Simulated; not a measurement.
Results of r²SCAN (plane waves, PAW) for MgSiN₂ (Pna2₁, No. 33).

Numerical settings: plane-wave cutoff 560 eV, 6×6×8 k mesh (along the axes of the cell as run), Fermi–Dirac smearing 0.01 eV, scalar-relativistic PAW data made under PBE.

Cell (measured lattice):

MgN$_{2}$Si is taken in the orthorhombic space group Pna2₁ (No. 33), Pearson symbol oP16. Lattice parameters: a = 5.2708 Å, b = 6.4692 Å, c = 4.9840 Å, α = 90.00°, β = 90.00°, γ = 90.00°. Si on 4a sees 4 N at 1.732–1.767 Å (tetrahedral). Mg on 4a sees 4 N at 2.062–2.126 Å (tetrahedral). N1 on 4a is coordinated by 2 Si at 1.761–1.767 Å and 2 Mg at 2.100–2.126 Å. N2 on 4a sees 2 Si at 1.732–1.744 Å and 2 Mg at 2.062–2.074 Å (tetrahedral). (Neighbours: up to the widest gap in distance over summed covalent radii, below 1.35, at either atom; cation-cation and far metal-metal contacts left out.)

Q: What does this level give for the band gap and smallest direct gap on the k points sampled?

A: 
* **band gap**: 4.74 eV (indirect)
* **smallest direct gap on the k points sampled**: 5.17 eV

Note: cell and atoms aren't relaxed at this level (largest force component 0.14 eV/Å, pressure -0.6 GPa).

Static lattice: no zero-point or thermal effects.
